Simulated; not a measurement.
Born–Oppenheimer molecular dynamics of Al₂H₄ (6 atoms, charge 0, multiplicity 1). It starts at the highest image of a converged band. Of that band: The profile has 2 maxima (images 2, 5) with wells between them (image 3): this band takes more than one step, which may be the mechanism or a detour left from its start path. A vibrational analysis at the climbing image gives one clearly imaginary mode, 358i cm⁻¹: a first-order saddle point.

Method: RKS PBE-D4/def2-SVP.

```yaml
ensemble: NVE (velocity Verlet)
time_step: 0.5 fs
steps_asked: 200
starting_velocities_drawn_for: 100 K
seed: 11408
```

Frames 1 fs apart, positions in Å, forces in eV/Å.

Velocities at 0.0 fs (Å/ps):

```
Al 0.06 0.53 -0.04
Al -0.52 -0.82 -0.13
H -18.48 0.55 -4.10
H 13.62 7.75 9.04
H 11.65 -7.09 2.26
H 5.32 6.63 -2.68
```

```xyz
6
Properties=species:S:1:pos:R:3:forces:R:3 time_fs=0.0 energy_less_start_eV=0.000 T=100
Al -0.560 -0.842 -0.654 0.01 0.01 0.00
Al 0.586 1.200 0.057 0.00 -0.01 0.00
H -2.107 -0.998 -0.256 0.00 0.00 0.00
H 0.359 -2.132 -0.921 0.00 0.00 0.00
H 0.439 0.129 1.353 0.00 0.00 0.00
H 1.325 2.579 0.374 0.00 0.00 0.00
6
Properties=species:S:1:pos:R:3:forces:R:3 time_fs=1.0 energy_less_start_eV=0.002 T=95
Al -0.560 -0.842 -0.654 -0.17 -0.01 0.05
Al 0.585 1.199 0.057 0.05 0.07 0.05
H -2.125 -0.998 -0.260 0.19 0.01 -0.04
H 0.373 -2.124 -0.912 -0.02 0.00 0.00
H 0.451 0.122 1.355 0.00 0.03 -0.04
H 1.330 2.586 0.371 -0.05 -0.09 -0.01
6
Properties=species:S:1:pos:R:3:forces:R:3 time_fs=2.0 energy_less_start_eV=0.009 T=83
Al -0.560 -0.841 -0.654 -0.31 -0.03 0.09
Al 0.585 1.198 0.057 0.10 0.14 0.10
H -2.142 -0.997 -0.264 0.35 0.01 -0.08
H 0.386 -2.116 -0.903 -0.04 0.00 0.00
H 0.463 0.116 1.357 -0.01 0.06 -0.07
H 1.335 2.591 0.368 -0.09 -0.17 -0.03
6
Properties=species:S:1:pos:R:3:forces:R:3 time_fs=3.0 energy_less_start_eV=0.016 T=69
Al -0.560 -0.841 -0.654 -0.41 -0.04 0.11
Al 0.584 1.197 0.057 0.14 0.18 0.13
H -2.155 -0.996 -0.270 0.47 0.01 -0.10
H 0.399 -2.109 -0.894 -0.06 0.00 -0.01
H 0.474 0.109 1.359 -0.02 0.08 -0.09
H 1.339 2.596 0.365 -0.12 -0.23 -0.04
6
Properties=species:S:1:pos:R:3:forces:R:3 time_fs=4.0 energy_less_start_eV=0.022 T=57
Al -0.560 -0.840 -0.654 -0.47 -0.05 0.13
Al 0.584 1.196 0.057 0.16 0.21 0.15
H -2.163 -0.996 -0.276 0.54 0.00 -0.12
H 0.411 -2.101 -0.885 -0.08 -0.01 -0.01
H 0.485 0.104 1.359 -0.02 0.10 -0.11
H 1.342 2.597 0.362 -0.14 -0.25 -0.04
6
Properties=species:S:1:pos:R:3:forces:R:3 time_fs=5.0 energy_less_start_eV=0.025 T=52
Al -0.560 -0.840 -0.654 -0.47 -0.05 0.13
Al 0.583 1.196 0.057 0.17 0.21 0.16
H -2.167 -0.995 -0.283 0.56 -0.01 -0.11
H 0.423 -2.093 -0.876 -0.09 -0.01 -0.02
H 0.497 0.100 1.358 -0.03 0.11 -0.12
H 1.343 2.597 0.358 -0.14 -0.26 -0.04
6
Properties=species:S:1:pos:R:3:forces:R:3 time_fs=6.0 energy_less_start_eV=0.024 T=54
Al -0.561 -0.839 -0.653 -0.42 -0.04 0.12
Al 0.583 1.195 0.057 0.17 0.19 0.16
H -2.165 -0.994 -0.292 0.52 -0.02 -0.10
H 0.434 -2.086 -0.868 -0.10 -0.01 -0.02
H 0.507 0.096 1.356 -0.04 0.11 -0.12
H 1.343 2.594 0.354 -0.12 -0.23 -0.03
6
Properties=species:S:1:pos:R:3:forces:R:3 time_fs=7.0 energy_less_start_eV=0.020 T=61
Al -0.562 -0.839 -0.653 -0.32 -0.03 0.09
Al 0.583 1.195 0.057 0.15 0.15 0.13
H -2.158 -0.993 -0.301 0.43 -0.04 -0.08
H 0.444 -2.079 -0.859 -0.11 -0.02 -0.03
H 0.518 0.094 1.353 -0.04 0.11 -0.10
H 1.342 2.589 0.349 -0.09 -0.17 -0.02
6
Properties=species:S:1:pos:R:3:forces:R:3 time_fs=8.0 energy_less_start_eV=0.016 T=69
Al -0.563 -0.838 -0.653 -0.18 -0.01 0.06
Al 0.583 1.194 0.057 0.12 0.09 0.10
H -2.147 -0.993 -0.311 0.28 -0.06 -0.04
H 0.453 -2.071 -0.851 -0.11 -0.03 -0.03
H 0.528 0.092 1.349 -0.05 0.10 -0.08
H 1.340 2.582 0.344 -0.05 -0.10 -0.01
6
Properties=species:S:1:pos:R:3:forces:R:3 time_fs=9.0 energy_less_start_eV=0.014 T=72
Al -0.564 -0.838 -0.653 -0.01 0.02 0.02
Al 0.582 1.194 0.057 0.08 0.03 0.06
H -2.134 -0.994 -0.322 0.10 -0.09 0.00
H 0.460 -2.064 -0.843 -0.11 -0.04 -0.04
H 0.538 0.092 1.344 -0.06 0.09 -0.05
H 1.337 2.574 0.339 0.00 -0.01 0.01
6
Properties=species:S:1:pos:R:3:forces:R:3 time_fs=10.0 energy_less_start_eV=0.017 T=68
Al -0.565 -0.837 -0.653 0.19 0.05 -0.03
Al 0.582 1.194 0.058 0.04 -0.04 0.01
H -2.119 -0.995 -0.333 -0.10 -0.12 0.05
H 0.467 -2.058 -0.835 -0.11 -0.05 -0.04
H 0.547 0.093 1.339 -0.06 0.06 -0.02
H 1.335 2.567 0.335 0.05 0.09 0.03
6
Properties=species:S:1:pos:R:3:forces:R:3 time_fs=11.0 energy_less_start_eV=0.023 T=56
Al -0.565 -0.837 -0.652 0.38 0.08 -0.07
Al 0.582 1.193 0.058 0.00 -0.09 -0.04
H -2.106 -0.997 -0.343 -0.30 -0.14 0.09
H 0.472 -2.052 -0.828 -0.10 -0.06 -0.05
H 0.555 0.094 1.333 -0.07 0.04 0.02
H 1.333 2.560 0.330 0.10 0.17 0.05
```

Of the whole run (100 fs, mean temperature of the second half 443 K): The conserved energy stayed within 0.027 meV per atom of its start (net change 0.004 meV per atom), so the integration is sound. The system heated up, since it started high on the potential surface and ran downhill. A run of 0.1 ps of so small a system gives no equilibrium averages. The orbitals stay closed-shell, which can raise the energy where a bond breaks towards radicals; this wasn't checked here.

Run time: 5.5 min on 1 thread of Arm Neoverse N1, on a shared host, peak memory 0.098 GiB.
